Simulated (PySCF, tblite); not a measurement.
# C4H6O: protonation, NMR shifts

What do calculations give for the protonation, NMR shifts of C4H6O (`C=C(C)C=O`)?

Computed with tblite 0.8.0 and PySCF 2.14.0 and routines of our own; the level stands in each step. Atoms count from 0.

## Step 1: The starting structure

11 atoms, charge 0, multiplicity 1; geometry from: start built from the parent or by distance geometry.

## Step 2: Relaxing the molecule with GFN2-xTB

Job settings and geometry (Å):

```
{"job": {"kind": "relax", "xc": "GFN2-xTB", "basis": "xTB"}, "charge": 0, "multiplicity": 1}
C     -0.047300     1.308300    -0.699500
C      0.061000     0.130600    -0.118700
C     -0.981800    -0.556100     0.705800
C      1.365800    -0.578200    -0.246900
O      1.570200    -1.688700     0.300500
H     -1.005100     1.869000    -0.632900
H      0.736000     1.780300    -1.278800
H     -1.246000    -1.507900     0.267000
H     -1.904500     0.046600     0.739900
H     -0.674800    -0.714400     1.737800
H      2.137400    -0.084200    -0.826200
```

Command:

```console
> OMP_NUM_THREADS=1 python redox_run.py task.json out
```

This one command runs all jobs of the session in turn.

Log:

```text
step      E/eV     max force
  0    -425.25528    3.685
  1    -425.30222    4.112
  2    -425.40327    0.661
  3    -425.41020    0.330
  4    -425.41538    0.306
  5    -425.41934    0.303
  6    -425.42121    0.089
  7    -425.42172    0.060
  8    -425.42213    0.057
  9    -425.42229    0.044
 10    -425.42240    0.031
 11    -425.42246    0.037
 12    -425.42250    0.023
 13    -425.42253    0.011
 14    -425.42254    0.012
 15    -425.42257    0.020
 16    -425.42259    0.019
 17    -425.42261    0.012
 18    -425.42263    0.011
 19    -425.42264    0.009
```

Along the way:

```
step  energy from step 0 (eV)  largest force (eV/Å)
   0                   0.0000                3.6854
   1                  -0.0469                4.1124
   2                  -0.1480                0.6606
   3                  -0.1549                0.3303
   4                  -0.1601                0.3061
   5                  -0.1641                0.3033
   6                  -0.1659                0.0887
   7                  -0.1664                0.0599
   8                  -0.1668                0.0565
   9                  -0.1670                0.0445
  10                  -0.1671                0.0308
  11                  -0.1672                0.0366
  12                  -0.1672                0.0230
  13                  -0.1672                0.0107
  14                  -0.1673                0.0122
  15                  -0.1673                0.0197
  16                  -0.1673                0.0192
  17                  -0.1673                0.0122
  18                  -0.1673                0.0107
  19                  -0.1674                0.0095
```

Distances of close pairs at the start and the end, largest changes first:

| bond | before (Å) | after (Å) | change (Å) |
| --- | --- | --- | --- |
| C3–O4 | 1.255 | 1.204 | -0.051 |
| C0–H5 | 1.112 | 1.077 | -0.035 |
| C3–H10 | 1.084 | 1.109 | +0.025 |
| C1–C3 | 1.490 | 1.473 | -0.017 |
| C2–H8 | 1.103 | 1.086 | -0.016 |
| C0–C1 | 1.318 | 1.332 | +0.014 |
| C2–H7 | 1.081 | 1.089 | +0.008 |
| C0–H6 | 1.083 | 1.078 | -0.005 |

The next job starts from the end point, and lists it.

## Step 3: Vibrational analysis with GFN2-xTB

Job settings and geometry (Å):

```
{"job": {"kind": "ir", "xc": "GFN2-xTB", "basis": "xTB"}, "charge": 0, "multiplicity": 1}
C     -0.068474     1.309440    -0.698522
C      0.070617     0.126239    -0.102947
C     -1.000314    -0.540987     0.698065
C      1.345852    -0.602098    -0.216317
O      1.579632    -1.671984     0.283311
H     -0.984622     1.872266    -0.636589
H      0.732228     1.754039    -1.266217
H     -1.226297    -1.514895     0.266234
H     -1.904153     0.060776     0.730336
H     -0.643236    -0.714352     1.712154
H      2.109615    -0.073102    -0.821434
```

Log:

```text
mode    cm-1     km/mol
  1      77.3      3.47
  2     136.3      3.37
  3     244.8      7.79
  4     394.0      1.17
  5     414.6      4.37
  6     608.4      8.09
  7     647.6      0.55
  8     859.7     26.10
  9     909.1     18.86
 10     932.5     13.98
 11     951.9      4.53
 12    1028.1     29.86
 13    1040.5      2.67
 14    1284.0     23.34
 15    1359.5      9.46
 16    1393.8     10.58
 17    1417.7     11.48
 18    1458.2      5.57
 19    1471.7      7.75
 20    1681.1     43.63
 21    1751.7    290.56
 22    2750.6    139.11
 23    3015.9     11.20
 24    3031.6      7.75
 25    3052.4     23.83
 26    3099.7      8.97
 27    3128.8     26.34
ZPE 228.137  H(298)-E 246.360  G(298)-E 152.137 kJ/mol  S 316.03 J/(mol K)
```

Which atoms move in the most intense modes:

| cm⁻¹ | km/mol | atoms |
| --- | --- | --- |
| 860 | 26.1 | C3 36 %, C2 29 %, C0 10 % |
| 1028 | 29.9 | H8 32 %, C2 21 %, H9 16 %, H7 15 % |
| 1284 | 23.3 | C1 62 % |
| 1681 | 43.6 | C1 53 %, C0 36 % |
| 1752 | 290.6 | C3 57 %, O4 39 % |
| 2751 | 139.1 | H10 94 % |
| 3052 | 23.8 | H8 92 % |
| 3129 | 26.3 | H5 59 %, H6 31 % |

## Step 4: Relaxing the molecule at PBE0-D3(BJ)/def2-SVP

The job, as its differences from that of step 3:

```diff
@@ -1,2 +1,2 @@
-{"job": {"kind": "ir", "xc": "GFN2-xTB", "basis": "xTB"}, "charge": 0, "multiplicity": 1}
+{"job": {"xc": "PBE0", "basis": "def2-SVP", "d3": "d3bj", "grid": 1, "kind": "geom"}, "charge": 0, "multiplicity": 1}
 C     -0.068474     1.309440    -0.698522
```

Log:

```text
step   0  E = -230.79621678  max force = 0.010328
step   1  E = -230.79743600  max force = 0.002261
step   2  E = -230.79745608  max force = 0.000316
step   3  E = -230.79745726  max force = 0.000348
optimisation converged
```

It took 12 s on 1 thread of Arm Neoverse V1, shared host.

Step by step:

```
step  energy from step 0 (eV)  largest force component (eV/Å)
   0                   0.0000                          0.5311
   1                  -0.0332                          0.1163
   2                  -0.0337                          0.0162
   3                  -0.0338                          0.0179
```

Close pairs (by a distance rule), those that changed most:

| bond | before (Å) | after (Å) | change (Å) |
| --- | --- | --- | --- |
| C0–H6 | 1.078 | 1.095 | +0.017 |
| C0–H5 | 1.077 | 1.093 | +0.016 |
| C3–H10 | 1.109 | 1.121 | +0.012 |
| C2–H7 | 1.089 | 1.101 | +0.012 |
| C2–H9 | 1.089 | 1.101 | +0.012 |
| C2–H8 | 1.086 | 1.098 | +0.012 |
| C0–C1 | 1.332 | 1.341 | +0.009 |
| C1–C3 | 1.473 | 1.482 | +0.009 |

The final coordinates are the input of the step that follows.

```
                         at the end point                value
  point group (found at 0.08 Å tolerance)                   Cs
rotational constants (GHz, main isotopes)  8.652, 4.423, 2.980
                        dipole moment (D)                 2.72
```

## Step 5: Harmonic vibrations (C4H6O): PBE0-D3(BJ)/def2-SVP

Job settings and geometry (Å):

```
{"job": {"xc": "PBE0", "basis": "def2-SVP", "d3": "d3bj", "grid": 2, "kind": "hessian"}, "charge": 0, "multiplicity": 1}
C     -0.078045     1.299232    -0.732772
C      0.055416     0.124835    -0.098746
C     -1.005396    -0.555100     0.702922
C      1.363022    -0.565594    -0.192273
O      1.608455    -1.617745     0.342043
H     -1.008979     1.871559    -0.706735
H      0.756143     1.723260    -1.300869
H     -1.227459    -1.546861     0.279180
H     -1.930912     0.034378     0.739083
H     -0.651550    -0.735739     1.729584
H      2.131804    -0.030010    -0.807855
```

Log:

```text
coarse grid: 9152 points
cycle   1  E = -230.6385145670  dE =  5.519e-01  |g| = 7.440e-01  |ddm| = 3.428e+00
cycle   2  E = -230.2254349444  dE =  4.131e-01  |g| = 1.597e+00  |ddm| = 3.104e+00
cycle   3  E = -230.7531064654  dE = -5.277e-01  |g| = 1.263e-01  |ddm| = 2.457e+00
cycle   4  E = -230.7565851574  dE = -3.479e-03  |g| = 6.313e-02  |ddm| = 2.153e-01
cycle   5  E = -230.7575658379  dE = -9.807e-04  |g| = 1.865e-02  |ddm| = 8.473e-02
cycle   6  E = -230.7576480241  dE = -8.219e-05  |g| = 6.647e-03  |ddm| = 2.237e-02
cycle   7  E = -230.7576588514  dE = -1.083e-05  |g| = 1.717e-03  |ddm| = 7.683e-03
cycle   8  E = -230.7576594938  dE = -6.424e-07  |g| = 4.465e-04  |ddm| = 3.016e-03
final grid: 88272 points
cycle   9  E = -230.7974510365  dE = -5.632e-06  |g| = 1.042e-02  |ddm| = 2.348e-02
cycle  10  E = -230.7973889651  dE =  6.207e-05  |g| = 2.034e-02  |ddm| = 3.182e-02
cycle  11  E = -230.7974739804  dE = -8.502e-05  |g| = 1.915e-03  |ddm| = 2.296e-02
cycle  12  E = -230.7974748428  dE = -8.625e-07  |g| = 1.660e-04  |ddm| = 2.039e-03
cycle  13  E = -230.7974748479  dE = -5.106e-09  |g| = 8.580e-05  |ddm| = 2.709e-04
cycle  14  E = -230.7974748496  dE = -1.633e-09  |g| = 3.247e-05  |ddm| = 1.057e-04
cycle  15  E = -230.7974748499  dE = -2.959e-10  |g| = 5.366e-06  |ddm| = 4.109e-05
cycle  16  E = -230.7974748499  dE = -1.063e-11  |g| = 9.660e-07  |ddm| = 6.816e-06
converged SCF energy = -230.7974748499

mode    cm-1
  1     121.6
  2     186.6
  3     262.2
  4     396.0
  5     445.3
  6     635.7
  7     702.5
  8     854.2
  9     965.4
 10     966.5
 11    1016.8
 12    1022.6
 13    1066.5
 14    1333.0
 15    1376.3
 16    1409.2
 17    1427.6
 18    1439.7
 19    1457.2
 20    1735.7
 21    1855.7
 22    2918.1
 23    3065.3
 24    3149.0
 25    3161.4
 26    3182.5
 27    3266.5
ZPE 235.778  H(298)-E 253.233  G(298)-E 160.655 kJ/mol  S 310.51 J/(mol K)
```

It took 1.9 min on 1 thread of Arm Neoverse V1, shared host; peak memory 1.5 GiB.

Zero-point energy 235.78 kJ/mol (xTB gave 228.14).

## Step 6: Single point (C₄H₆O): wB97X-D3(BJ)/def2-TZVP

Geometry: PBE0-D3(BJ)/def2-SVP.

The job, as its differences from that of step 5:

```diff
@@ -1,2 +1,2 @@
-{"job": {"xc": "PBE0", "basis": "def2-SVP", "d3": "d3bj", "grid": 2, "kind": "hessian"}, "charge": 0, "multiplicity": 1}
+{"job": {"kind": "sp", "xc": "wB97X", "basis": "def2-TZVP", "d3": "d3bj", "grid": 2}, "charge": 0, "multiplicity": 1}
 C     -0.078045     1.299232    -0.732772
```

Log:

```text
coarse grid: 9152 points
cycle   1  E = -231.2892212682  dE =  7.577e-01  |g| = 7.926e-01  |ddm| = 2.442e+00
cycle   2  E = -231.1675497662  dE =  1.217e-01  |g| = 1.203e+00  |ddm| = 2.057e+00
cycle   3  E = -231.4218729959  dE = -2.543e-01  |g| = 4.364e-02  |ddm| = 1.363e+00
cycle   4  E = -231.4225436596  dE = -6.707e-04  |g| = 2.334e-02  |ddm| = 8.260e-02
cycle   5  E = -231.4227059240  dE = -1.623e-04  |g| = 7.098e-03  |ddm| = 4.013e-02
cycle   6  E = -231.4227297743  dE = -2.385e-05  |g| = 2.142e-03  |ddm| = 1.748e-02
cycle   7  E = -231.4227332549  dE = -3.481e-06  |g| = 7.382e-04  |ddm| = 1.034e-02
final grid: 88272 points
cycle   8  E = -231.4125227600  dE = -3.441e-05  |g| = 4.868e-03  |ddm| = 4.206e-02
cycle   9  E = -231.4125205918  dE =  2.168e-06  |g| = 6.174e-03  |ddm| = 8.212e-03
cycle  10  E = -231.4125269579  dE = -6.366e-06  |g| = 4.603e-04  |ddm| = 4.713e-03
cycle  11  E = -231.4125269973  dE = -3.943e-08  |g| = 1.776e-04  |ddm| = 4.800e-04
cycle  12  E = -231.4125270060  dE = -8.656e-09  |g| = 4.212e-05  |ddm| = 1.954e-04
converged SCF energy = -231.4125270060
```

Wall time 11 s (1 thread of Arm Neoverse V1, shared host).

The fields below are evaluated on a grid from the run's orbitals.

Frontier orbitals at wB97X/def2-TZVP, with the share of their density that lies nearest to each atom:

| orbital | energy (eV) | lies on |
| --- | --- | --- |
| HOMO | -10.09 | O4 64 %; H10 15 %; C1 11 % |
| LUMO | 0.49 | C0, C3 about 23 % each; O4 20 %; C1 14 % |

ELF in a plane through or near 9 of the atoms.

Ten even steps from '0' (0.00) to '9' (1.00):
```
0000000000000000000000000000
0000000000000000000000000000
0000000000000000000000000000
0000000000000478850000000000
0000000000001899993000000000
0000003887100999993111000000
0000048999600599985678710000
0000059999940142639999950000
0000026999854476329999940000
0000001442469354632453100000
0000002563268225520000000000
0000001355321487569998700000
0000000111000246659999930000
0000000000157878548999810000
0000000000589567631234200000
0000000000467889850000000000
0000000000134777750000000000
0000000000000122210000000000
0000000000000000000000000000
0000000000000000000000000000
```
The map spans 9.3 Å across and 9.8 Å up, centred on the molecule. Atoms in the plane (x, y in Å): C0 (1.0, 1.1), C1 (0.1, 0.1), C2 (-1.3, 0.1), C3 (0.8, -1.3), O4 (0.1, -2.3), H5 (0.6, 2.2), H6 (2.0, 1.0), H8 (-1.7, 1.1), H10 (1.9, -1.3).

log10 of the density (e/Å³) in the same plane.

Ten even steps from '0' (-4.0) to '9' (2.1):
```
0000000000000000000000000000
0000000000000000000000000000
0000000000000111111000000000
0000000000112333332210000000
0000001122223445443321100000
0000122333333566655443211000
0001133455444566665554321000
0001234566655567986665432100
0011234667666667776665432100
0011234668876797665554321100
0011244567766776655443321100
0001234555555667666654321100
0001123444445668877765422100
0000112233456777666554321100
0000001223456897655443211000
0000000122455676553321100000
0000000012344555443210000000
0000000000123333322100000000
0000000000011222210000000000
0000000000000000000000000000
```
The map spans 9.3 Å across and 9.8 Å up, centred on the molecule. Atoms in the plane (x, y in Å): C0 (1.0, 1.1), C1 (0.1, 0.1), C2 (-1.3, 0.1), C3 (0.8, -1.3), O4 (0.1, -2.3), H5 (0.6, 2.2), H6 (2.0, 1.0), H8 (-1.7, 1.1), H10 (1.9, -1.3).

On the surface of density 0.002 e/bohr³ the electrostatic potential runs from -1.61 V near O4 to 1.23 V near H5.

## Step 7: Optimising the geometry with GFN2-xTB

This step treats C₄H₇O+, `C=C(C)C=[OH+]`.

Job settings and geometry (Å):

```
{"job": {"kind": "relax", "xc": "GFN2-xTB", "basis": "xTB"}, "charge": 1, "multiplicity": 1}
C     -0.061800     1.293100    -0.738100
C      0.044700     0.133500    -0.121800
C     -0.987900    -0.562700     0.706100
C      1.360500    -0.551000    -0.212900
O      1.605200    -1.621600     0.353400
H     -1.020000     1.869800    -0.715500
H      0.756600     1.729100    -1.311900
H     -1.216000    -1.537800     0.284200
H     -1.921900     0.027500     0.737900
H     -0.660900    -0.738400     1.734900
H      2.124900    -0.034000    -0.814700
H      1.896200    -2.519100     0.645100
```

Log:

```text
step      E/eV     max force
  0    -426.03191    2.963
  1    -426.12677    1.831
  2    -426.18840    1.181
  3    -426.27392    1.629
  4    -426.28176    6.118
  5    -426.49991    2.293
  6    -426.61885    1.518
  7    -426.71890    2.667
  8    -426.81396    0.803
  9    -426.84746    0.730
 10    -426.91938    0.731
 11    -426.92842    0.222
 12    -426.93514    0.283
 13    -426.94265    0.218
 14    -426.94617    0.174
 15    -426.95016    0.158
 16    -426.95345    0.136
 17    -426.95656    0.145
 18    -426.95936    0.140
 19    -426.96266    0.167
 20    -426.96628    0.192
 21    -426.96965    0.145
 22    -426.97209    0.120
 23    -426.97359    0.101
 24    -426.97449    0.069
 25    -426.97501    0.051
 26    -426.97528    0.045
 27    -426.97541    0.029
 28    -426.97548    0.024
 29    -426.97552    0.019
 30    -426.97557    0.021
 31    -426.97560    0.020
 32    -426.97562    0.011
 33    -426.97564    0.013
 34    -426.97566    0.014
 35    -426.97567    0.012
 36    -426.97569    0.011
 37    -426.97570    0.006
```

Along the way: (not every step is listed)

```
step  energy from step 0 (eV)  largest force (eV/Å)
   0                   0.0000                2.9635
   1                  -0.0949                1.8314
   2                  -0.1565                1.1809
   3                  -0.2420                1.6294
   4                  -0.2499                6.1177
   5                  -0.4680                2.2935
   6                  -0.5869                1.5184
   7                  -0.6870                2.6668
   8                  -0.7821                0.8028
  10                  -0.8875                0.7308
  12                  -0.9032                0.2833
  14                  -0.9143                0.1741
  16                  -0.9215                0.1358
  18                  -0.9275                0.1405
  20                  -0.9344                0.1924
  22                  -0.9402                0.1200
  24                  -0.9426                0.0690
  26                  -0.9434                0.0451
  28                  -0.9436                0.0238
  30                  -0.9437                0.0214
  32                  -0.9437                0.0108
  33                  -0.9437                0.0133
  34                  -0.9438                0.0140
  35                  -0.9438                0.0122
  36                  -0.9438                0.0110
  37                  -0.9438                0.0065
```

Close pairs (by a distance rule), those that changed most:

| bond | before (Å) | after (Å) | change (Å) |
| --- | --- | --- | --- |
| C1–C3 | 1.486 | 1.423 | -0.063 |
| C0–C1 | 1.318 | 1.358 | +0.041 |
| C0–H5 | 1.119 | 1.079 | -0.039 |
| C3–O4 | 1.236 | 1.269 | +0.033 |
| C2–H8 | 1.105 | 1.085 | -0.021 |
| C0–H6 | 1.090 | 1.079 | -0.012 |
| O4–H11 | 0.988 | 0.977 | -0.011 |
| C3–H10 | 1.102 | 1.092 | -0.009 |

The next job starts from the end point, and lists it.

## Step 8: Vibrational analysis with GFN2-xTB

Job settings and geometry (Å):

```
{"job": {"kind": "ir", "xc": "GFN2-xTB", "basis": "xTB"}, "charge": 1, "multiplicity": 1}
C     -0.037552     1.262143    -0.732012
C      0.055177     0.075241    -0.078166
C     -1.055414    -0.528971     0.710274
C      1.289713    -0.628801    -0.154154
O      1.433688    -1.743517     0.434038
H     -0.950685     1.837138    -0.707725
H      0.780388     1.680100    -1.298043
H     -1.319011    -1.504210     0.304100
H     -1.934736     0.105846     0.698226
H     -0.744555    -0.682822     1.742331
H      2.106784    -0.187431    -0.729187
H      2.295767    -2.196287     0.357056
```

Log:

```text
mode    cm-1     km/mol
  1      96.5      0.94
  2     161.9      0.09
  3     238.0      2.58
  4     400.3      0.25
  5     419.0     97.29
  6     528.4      4.61
  7     571.4      8.51
  8     729.9    107.01
  9     874.0     10.34
 10     920.1     16.43
 11     933.0      5.15
 12     943.5     20.05
 13    1019.9     85.53
 14    1028.5      8.34
 15    1128.3    156.89
 16    1287.3     79.02
 17    1330.6     51.45
 18    1371.4      1.42
 19    1395.3     50.34
 20    1435.6     22.25
 21    1438.9      3.05
 22    1504.9    532.91
 23    1581.8     39.02
 24    2964.4      9.13
 25    3029.6      0.06
 26    3043.9      0.49
 27    3086.8     28.20
 28    3089.9      0.07
 29    3123.3     10.38
 30    3319.4    294.51
ZPE 257.169  H(298)-E 275.752  G(298)-E 181.106 kJ/mol  S 317.44 J/(mol K)
```

Which atoms move in the most intense modes:

```
cm⁻¹  km/mol                               atoms
 419    97.3         C1 41 %, H10 20 %, H11 14 %
 730   107.0                            H11 66 %
1020    85.5  H8 30 %, C2 18 %, H7 15 %, H9 15 %
1128   156.9                            H11 62 %
1287    79.0          H10 64 %, C1 15 %, H5 10 %
1331    51.5  C1 40 %, H6 17 %, C3 16 %, O4 10 %
1505   532.9           C3 59 %, O4 17 %, C1 11 %
3319   294.5                            H11 94 %
```

## Step 9: Optimising the geometry at PBE0-D3(BJ)/def2-SVP

This step treats C4H7O+, `C=C(C)C=[OH+]`.

The job, as its differences from that of step 8:

```diff
@@ -1,2 +1,2 @@
-{"job": {"kind": "ir", "xc": "GFN2-xTB", "basis": "xTB"}, "charge": 1, "multiplicity": 1}
+{"job": {"xc": "PBE0", "basis": "def2-SVP", "d3": "d3bj", "grid": 1, "kind": "geom"}, "charge": 1, "multiplicity": 1}
 C     -0.037552     1.262143    -0.732012
```

Log:

```text
step   0  E = -231.12130589  max force = 0.011679
step   1  E = -231.12301633  max force = 0.003305
step   2  E = -231.12313161  max force = 0.003186
step   3  E = -231.12310431  max force = 0.003509
step   4  E = -231.12325203  max force = 0.000685
step   5  E = -231.12326179  max force = 0.000783
step   6  E = -231.12327197  max force = 0.000518
step   7  E = -231.12328070  max force = 0.000460
step   8  E = -231.12329257  max force = 0.000790
step   9  E = -231.12330942  max force = 0.000909
step  10  E = -231.12331881  max force = 0.000666
step  11  E = -231.12331941  max force = 0.000166
optimisation converged
```

Run time: 38 s. Hardware: 1 thread of Arm Neoverse V1, shared host.

The steps of the relaxation:

```
step  energy from step 0 (eV)  largest force component (eV/Å)
   0                   0.0000                          0.6006
   1                  -0.0465                          0.1699
   2                  -0.0497                          0.1638
   3                  -0.0489                          0.1804
   4                  -0.0530                          0.0352
   5                  -0.0532                          0.0403
   6                  -0.0535                          0.0266
   7                  -0.0537                          0.0237
   8                  -0.0541                          0.0406
   9                  -0.0545                          0.0467
  10                  -0.0548                          0.0342
  11                  -0.0548                          0.0085
```

Distances of close pairs at the start and the end, largest changes first:

| bond | before (Å) | after (Å) | change (Å) |
| --- | --- | --- | --- |
| C0–H6 | 1.079 | 1.095 | +0.016 |
| C0–H5 | 1.079 | 1.095 | +0.015 |
| C2–H9 | 1.089 | 1.101 | +0.012 |
| C2–H8 | 1.085 | 1.097 | +0.012 |
| C2–H7 | 1.089 | 1.100 | +0.012 |
| C3–H10 | 1.092 | 1.100 | +0.008 |
| C3–O4 | 1.269 | 1.275 | +0.006 |
| C1–C3 | 1.423 | 1.418 | -0.005 |

The final coordinates are the input of the step that follows.

```csv
at the end point,value
"rotational constants (GHz, main isotopes)","8.408, 4.297, 2.895"
```

(Continued in part 2 of 4.)
